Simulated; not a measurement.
Input (wB97X/def2-TZVPD):

Input:
```yaml
crystal:
  periodic: [false, false, false]
  atoms:
    - {symbol: C, position_ang: [-0.69869065, -0.06961798, 0.16657450]}
    - {symbol: C, position_ang: [0.69869065, 0.06961798, -0.16657450]}
    - {symbol: H, position_ang: [-1.32628732, 0.82532975, 0.10159047]}
    - {symbol: H, position_ang: [-1.21876394, -0.96291322, -0.19478308]}
    - {symbol: H, position_ang: [1.32628732, -0.82532975, -0.10159047]}
    - {symbol: H, position_ang: [1.21876394, 0.96291322, 0.19478308]}
basis:
  gaussian:
    orbitals: def2-TZVPD
hamiltonian:
  xc: {name: wB97X}
```

End of the output:

```
WARN dft: RAYON_NUM_THREADS=1 ignored (pool sized by the plan → 1); use --threads N
Functional definition: wB97X
integrals: 0.03 GiB planned
552 factors; their error is unknown
integrals: 0.06 GiB planned
238 factors; integrals over basis functions are off by at most 6.5e-6 eV
mean field: 0.35 GiB planned
mean field evaluation 1: about -2136.0341 eV, gradient 2.6e1 eV
mean field evaluation 2: about -2137.0763 eV, gradient 1.6e1 eV
mean field evaluation 4: about -2137.6856 eV, gradient 1.2e-1 eV
mean field evaluation 8: about -2137.6706 eV, gradient 5.4e-2 eV
mean field evaluation 16: about -2137.6707 eV, gradient 9.5e-6 eV
mean field -2137.67065708 eV, -78.5579476825 hartree, gradient 9.1e-6 eV, S^2 0.000000; 0 other end points of the search recorded, 0 dependent functions left out
reference -2137.67063018 eV, -78.5579466941 hartree; 8, 8 occupied and 102, 102 virtual orbitals, 552 factors
Total energy: -2137.67063018 eV, -78.5579466941 hartree
```
